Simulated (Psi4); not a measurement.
**CH2N2 (SMILES N=C=N): HF/def2-TZVP**

What is the vertical singlet–triplet gap of CH2N2 at HF/def2-TZVP? 

The results are computed with Psi4 1.11.

**1. Starting point**

CH2N2: 5 atoms, total charge 0, spin state singlet. SMILES: `N=C=N`. The shape is that of a PBE0-D4/def2-TZVP optimisation.

Bond lengths: N1–C2 1.217 Å, C2–N3 1.217 Å, N1–H4 1.010 Å, N3–H5 1.010 Å. Angles: N1–C2–N3 171.2°, C2–N1–H4 119.5°, C2–N3–H5 119.5°.

**2. Energy and gradient at HF/def2-TZVP**

File calc.dat:

```
memory 2.2 GB

molecule molecule1 {
  N     -1.223010    -0.197100    -0.034990
  C     -0.008090    -0.139620    -0.075660
  N      1.197320    -0.245880    -0.204970
  H     -1.767940     0.622550    -0.262140
  H      1.801730    -0.039940     0.577760
  symmetry c1
  no_reorient
  no_com
}

set globals {
  basis def2-TZVP
  reference rhf
  puream true
  e_convergence 1e-09
  d_convergence 1e-08
  scf_type pk
}

e, wfn = gradient('hf', return_wfn=True)
oeprop(wfn, 'MAYER_INDICES', 'LOWDIN_CHARGES', 'DIPOLE')
```

Launch:

```
$ psi4 calc.dat calc.out -n 1
```

calc.out:

```text
[...]
  Running in c1 symmetry.
[...]
  Nuclear repulsion =   60.379960303227129
[...]
  Multiplicity = 1
[...]
  Nalpha       = 11
  Nbeta        = 11
[...]
    Number of basis functions: 105
[...]
   @RHF iter   1:  -147.86714377419759   -7.39359e-01   4.46314e-03 DIIS/ADIIS
[...]
   @RHF iter  12:  -147.96208658538660   -1.00329e-11   8.11842e-09 DIIS
[...]
    Orbital Energies [Eh]
    ---------------------
    Doubly Occupied:
       1A    -15.576669     2A    -15.576628     3A    -11.362867
       4A     -1.289501     5A     -1.204886     6A     -0.799805
       7A     -0.741582     8A     -0.587590     9A     -0.579363
      10A     -0.427037    11A     -0.425865
[...]
  @RHF Final Energy:  -147.96208658538660
   => Energetics <=
    Nuclear Repulsion Energy =             60.3799603032271293
    One-Electron Energy =                -319.5405115513425471
    Two-Electron Energy =                 111.1984646627288527
    Total Energy =                       -147.9620865853866007
[...]
  -Total Gradient:
     Atom            X                  Y                   Z
    ------   -----------------  -----------------  -----------------
       1       -0.019114990887    -0.009779305325     0.001239449881
       2        0.000344663930     0.005884644941     0.003189184123
       3        0.018205999064    -0.005991109142    -0.009789283267
       4       -0.008601733598     0.008132102062    -0.002259535707
       5        0.009166061491     0.001753667465     0.007620184970
[...]
 Multipole Moments:
 ------------------------------------------------------------------------------------
     Multipole            Electronic (a.u.)      Nuclear  (a.u.)        Total (a.u.)
 ------------------------------------------------------------------------------------
 L = 1.  Multiply by 2.5417464519 to convert [e a0] to [Debye]
 Dipole X            :          0.4130866           -0.3677029            0.0453837
 Dipole Y            :          7.1259332           -6.3418642            0.7840690
 Dipole Z            :          3.8603124           -3.4356355            0.4246769
 Magnitude           :                                                    0.8928462
[...]
```

It took 6 s on 1 thread of Intel Xeon 6975P-C (Granite Rapids), shared host; peak memory 0.42 GiB.

**3. The triplet: a single-point energy at UHF/def2-TZVP**

File ch2n2.xyz:

```xyz
5
CH2N2
N     -1.223010    -0.197100    -0.034990
C     -0.008090    -0.139620    -0.075660
N      1.197320    -0.245880    -0.204970
H     -1.767940     0.622550    -0.262140
H      1.801730    -0.039940     0.577760
```

File calc.py:

```python
import psi4

psi4.set_memory(2200000000)
psi4.set_num_threads(1)
psi4.core.set_output_file('ch2n2.out', False)

with open('ch2n2.xyz') as f:
    atoms = ''.join(f.readlines()[2:])
molecule = psi4.geometry('0 3\n' + atoms + 'symmetry c1\nno_reorient\nno_com')

psi4.set_options({
    'basis': 'def2-TZVP',
    'reference': 'uhf',
    'puream': True,
    'e_convergence': 1e-09,
    'd_convergence': 1e-08,
    'scf_type': 'pk',
    'maxiter': 100,
})

E = psi4.energy("hf", molecule=molecule)
print(f'hf energy: {E:.10f} Eh')
```

Launch:

```
$ python calc.py
```

ch2n2.out:

```text
[...]
  Running in c1 symmetry.
[...]
  Nuclear repulsion =   60.379960303227129
[...]
  Multiplicity = 3
[...]
  Nalpha       = 12
  Nbeta        = 10
[...]
    Number of basis functions: 105
[...]
   @UHF iter   1:  -147.68124819538056   -5.53464e-01   3.40795e-03 DIIS/ADIIS
[...]
   @UHF iter  31:  -147.75922894634300    3.24007e-11   5.85138e-09 DIIS
[...]
   @S^2 Observed:                2.021986639E+00
[...]
    Orbital Energies [Eh]
    ---------------------
    Alpha Occupied:
       1A    -15.612043     2A    -15.611849     3A    -11.261547
       4A     -1.310229     5A     -1.234992     6A     -0.830159
       7A     -0.754907     8A     -0.683242     9A     -0.590900
      10A     -0.562702    11A     -0.469961    12A     -0.200989
    Alpha Virtual:
      13A      0.125859    14A      0.150186    15A      0.205477
      16A      0.245097    17A      0.292017    18A      0.331407
      19A      0.379688    20A      0.445024    21A      0.445784
      22A      0.522435    23A      0.550122    24A      0.550373
      25A      0.588204    26A      0.621806    27A      0.646654
[...]
  @UHF Final Energy:  -147.75922894634300
   => Energetics <=
    Nuclear Repulsion Energy =             60.3799603032271293
    One-Electron Energy =                -319.4309180101355992
    Two-Electron Energy =                 111.2917287605655048
    Total Energy =                       -147.7592289463430006
  UHF NO Occupations:
  HONO-2 :   10  A 1.9922287
  HONO-1 :   11  A 1.0000000
[...]
 Multipole Moments:
 ------------------------------------------------------------------------------------
     Multipole            Electronic (a.u.)      Nuclear  (a.u.)        Total (a.u.)
 ------------------------------------------------------------------------------------
 L = 1.  Multiply by 2.5417464519 to convert [e a0] to [Debye]
 Dipole X            :          0.3855346           -0.3677029            0.0178317
 Dipole Y            :          6.7126146           -6.3418642            0.3707504
 Dipole Z            :          3.6348291           -3.4356355            0.1991936
 Magnitude           :                                                    0.4212504
[...]
```

On the terminal:

```text
hf energy: -147.7592289463 Eh
```

Wall time 5.1 s (1 thread of Intel Xeon 6975P-C (Granite Rapids), shared host); peak memory 0.42 GiB.

**4. Results**

At HF/def2-TZVP:

| quantity | value |
| --- | --- |
| singlet: total energy | -147.96209 Eh |
| singlet: dipole moment | 2.27 D |
| singlet: HOMO energy | -11.59 eV |
| singlet: LUMO energy | 3.41 eV |
| singlet: HOMO–LUMO gap | 15.00 eV |
| singlet: largest force on an atom | 1.107 eV/Å |
| triplet: total energy | -147.75923 Eh |
| triplet: dipole moment | 1.07 D |
| triplet: HOMO energy (highest over α and β) | -5.47 eV |
| triplet: LUMO energy (lowest over α and β) | -0.05 eV |
| triplet: ⟨S²⟩ | 2.022 |
| vertical energy of the triplet above the singlet | 5.520 eV |

In words: At this shape the triplet lies 5.52 eV (127 kcal/mol) above the singlet. The largest force (singlet) is 1.11 eV/Å: the shape isn't a stationary point for this species at this level.
